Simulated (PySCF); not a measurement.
Work out the structure from these simulated measurements.

Formula: C4H11N.

| Property | Result |
| --- | --- |
| NMR, other nuclei | isotropic shieldings of nuclei other than C and H, by class: 204 (1 N) ppm [GIAO PBE0/pcSseg-1] |
| Dipole | 0.99 D [PBE0/pcSseg-1] |
| Rotational structure | rotational constants A, B, C: 7.580, 3.642, 2.734 GHz [GFN2-xTB] |
| 13C NMR | chemical shifts (computed TMS as zero) by class: 55.1 (1 C), 37.8 (1 C), 25.0 (2 C) ppm [GIAO PBE0/pcSseg-1] |
| 1H NMR | chemical shifts (computed TMS as zero) by class: 2.60 (3 H), 2.59 (1 H), 1.05 (6 H), 0.20 (1 H) ppm [GIAO PBE0/pcSseg-1] |

Gas-phase values; electronic properties from PySCF, density fitting. Levels stand in brackets. The structure is a single GFN2-xTB conformer in the gas phase; no vibrational or solvent corrections. Each NMR value is the plain mean over a class of atoms that symmetry, rotation or inversion makes alike.

Task: Give a SMILES that accounts for the data.

Result: Numbering: `[CH3:1][NH:2][CH:3]([CH3:4])[CH3:5]`. Its formula, C4H11N, gives 0 degrees of unsaturation, so no ring and no π bond. 4 carbons fall into 3 classes; from least to most shielded: sp3 carbon bound to nitrogen [C3] (55.1 ppm), N-methyl carbon [C1] (37.8 ppm), methyl carbon [C4/C5] (25.0 ppm, 2 C, up to 3.9 ppm apart in this geometry). Hydrogen classes from least to most shielded: 3 H on an N-methyl carbon, C1 (2.60 ppm), 1 H on an sp3 carbon bound to nitrogen, C3 (2.59 ppm), 6 H on 2 methyl carbons, C4/C5 (1.05 ppm, a mean of values up to 0.9 ppm apart in this geometry), 1 H on a secondary amine nitrogen, N2 (0.20 ppm). The other shieldings belong to: 204 ppm, secondary amine nitrogen [N2]. The optimised geometry has point group C1 and is an asymmetric top. Structure: `CNC(C)C`. Computed isomers that give other values at the same levels: `CCN(C)C` (13C chemical shifts (computed TMS as zero) by class: 56.4 (1 C), 47.0 (2 C), 16.4 (1 C) ppm); `CCCNC` (13C chemical shifts (computed TMS as zero) by class: 60.5 (1 C), 40.4 (1 C), 28.8 (1 C), 14.2 (1 C) ppm); `CCNCC` (13C chemical shifts (computed TMS as zero) by class: 50.1 (2 C), 18.3 (2 C) ppm). The assignments are read from this structure; whether some other isomer fits the data as well wasn't checked.

Shape of the structure used: `[CH3:1][NH:2][CH:3]([CH3:4])[CH3:5]`: C1–N2–C3–C4 74°.

Cost: 4 timed runs behind this (PBE0/pcSseg-1 NMR shielding; inputs of 16 atoms) took 11 to 13 s of wall time each, on one thread (processor not recorded).
